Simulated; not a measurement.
Born–Oppenheimer molecular dynamics of F₂H₂Si (5 atoms, charge 0, multiplicity 1). It starts from a relaxed structure.

The calculation used an electronic-structure code, RKS r2SCANh-D4/def2-SVP.

- ensemble: NVT, Nosé–Hoover chain
- time step: 1 fs
- steps asked: 150
- set temperature: 1000 K
- thermostat: time constant 100 fs, chain length 3
- seed: 244842

Frames 5 fs apart, positions in Å, forces in eV/Å.

Velocities at 50 fs (Å/ps):

```
Si -3.54 0.14 -2.02
F 1.76 0.41 -0.57
H 2.75 5.61 33.22
F 1.95 -0.66 1.16
H 26.16 -4.86 11.80
```

```xyz
5
Properties=species:S:1:pos:R:3:forces:R:3 time_fs=50 energy_less_start_eV=0.277 T=354
Si 0.020 -0.044 -0.046 -0.50 1.42 1.49
F 0.005 0.001 1.668 -0.03 -0.27 -3.03
H 1.417 0.083 -0.561 -0.24 -0.08 0.36
F -0.769 1.331 -0.552 0.67 -1.51 0.62
H -0.669 -1.249 -0.636 0.09 0.43 0.56
5
Properties=species:S:1:pos:R:3:forces:R:3 time_fs=55 energy_less_start_eV=0.202 T=563
Si 0.002 -0.036 -0.047 0.77 1.59 2.73
F 0.013 0.002 1.647 -0.39 -0.20 -2.38
H 1.421 0.105 -0.375 0.22 0.01 -0.29
F -0.756 1.319 -0.543 0.09 -0.89 0.16
H -0.562 -1.263 -0.542 -0.68 -0.50 -0.21
5
Properties=species:S:1:pos:R:3:forces:R:3 time_fs=60 energy_less_start_eV=0.165 T=676
Si -0.011 -0.018 -0.027 1.65 -0.95 1.32
F 0.016 0.000 1.596 -0.64 -0.05 -0.23
H 1.453 0.125 -0.250 -0.21 -0.05 -0.62
F -0.742 1.296 -0.532 -0.67 0.36 -0.41
H -0.582 -1.337 -0.471 -0.14 0.70 -0.06
5
Properties=species:S:1:pos:R:3:forces:R:3 time_fs=65 energy_less_start_eV=0.240 T=505
Si -0.009 -0.005 0.003 1.78 -1.57 -1.83
F 0.011 -0.003 1.543 -0.51 0.06 3.28
H 1.447 0.133 -0.266 -0.18 -0.11 -0.58
F -0.735 1.277 -0.525 -1.05 1.23 -0.68
H -0.647 -1.284 -0.422 -0.05 0.39 -0.20
5
Properties=species:S:1:pos:R:3:forces:R:3 time_fs=70 energy_less_start_eV=0.265 T=458
Si 0.007 -0.004 0.019 0.87 -0.42 -3.89
F 0.000 -0.005 1.529 -0.09 0.09 4.79
H 1.406 0.113 -0.416 0.18 -0.16 -0.17
F -0.741 1.272 -0.527 -0.71 1.15 -0.39
H -0.737 -1.157 -0.423 -0.26 -0.67 -0.35
5
Properties=species:S:1:pos:R:3:forces:R:3 time_fs=75 energy_less_start_eV=0.124 T=846
Si 0.030 -0.008 0.004 -0.91 -0.68 -2.44
F -0.012 -0.006 1.570 0.32 0.06 1.60
H 1.390 0.057 -0.604 -0.10 -0.12 0.45
F -0.756 1.281 -0.533 0.00 0.53 0.08
H -0.857 -1.138 -0.486 0.69 0.22 0.31
5
Properties=species:S:1:pos:R:3:forces:R:3 time_fs=80 energy_less_start_eV=0.191 T=709
Si 0.047 -0.018 -0.031 -1.70 0.38 0.83
F -0.021 -0.006 1.633 0.58 0.04 -1.86
H 1.365 -0.027 -0.699 0.20 0.09 0.52
F -0.772 1.297 -0.539 0.64 -0.18 0.35
H -0.845 -1.100 -0.495 0.27 -0.33 0.16
5
Properties=species:S:1:pos:R:3:forces:R:3 time_fs=85 energy_less_start_eV=0.363 T=290
Si 0.050 -0.024 -0.060 -1.53 0.98 2.79
F -0.022 -0.006 1.677 0.58 0.06 -3.37
H 1.384 -0.091 -0.675 0.27 0.30 0.34
F -0.780 1.312 -0.541 0.93 -0.75 0.35
H -0.773 -1.141 -0.470 -0.25 -0.58 -0.11
5
Properties=species:S:1:pos:R:3:forces:R:3 time_fs=90 energy_less_start_eV=0.362 T=307
Si 0.040 -0.023 -0.068 -1.10 -0.37 2.96
F -0.017 -0.005 1.679 0.34 0.08 -3.48
H 1.451 -0.087 -0.565 -0.36 0.38 0.22
F -0.776 1.317 -0.538 0.77 -0.91 0.20
H -0.730 -1.281 -0.459 0.35 0.82 0.10
5
Properties=species:S:1:pos:R:3:forces:R:3 time_fs=95 energy_less_start_eV=0.144 T=896
Si 0.021 -0.024 -0.050 0.17 0.37 2.72
F -0.007 -0.003 1.637 -0.06 0.05 -2.19
H 1.454 0.004 -0.406 -0.08 0.21 -0.23
F -0.763 1.312 -0.533 0.29 -0.63 0.00
H -0.632 -1.276 -0.437 -0.33 0.00 -0.29
5
Properties=species:S:1:pos:R:3:forces:R:3 time_fs=100 energy_less_start_eV=0.096 T=1075
Si 0.002 -0.023 -0.010 1.10 0.49 -0.42
F 0.003 0.000 1.569 -0.47 -0.08 1.34
H 1.436 0.147 -0.296 0.11 -0.12 -0.49
F -0.746 1.298 -0.528 -0.35 -0.07 -0.17
H -0.598 -1.262 -0.477 -0.38 -0.22 -0.26
5
Properties=species:S:1:pos:R:3:forces:R:3 time_fs=105 energy_less_start_eV=0.450 T=209
Si -0.007 -0.018 0.026 1.44 -0.55 -5.70
F 0.007 0.002 1.518 -0.59 -0.22 5.88
H 1.430 0.263 -0.291 -0.23 -0.51 -0.34
F -0.733 1.283 -0.525 -0.90 0.55 -0.28
H -0.641 -1.275 -0.565 0.28 0.73 0.44
```

Of the whole run (150 fs, mean temperature of the second half 705 K): The conserved energy stayed within 0.92 meV per atom of its start (net change 0.43 meV per atom), so the integration is sound. The mean temperature of the second half is 29 % below the set value. A run of 0.15 ps of so small a system gives no equilibrium averages.

Time of the run: 4.9 min on 1 thread of Arm Neoverse V1 (shared host), peak memory 0.11 GiB.
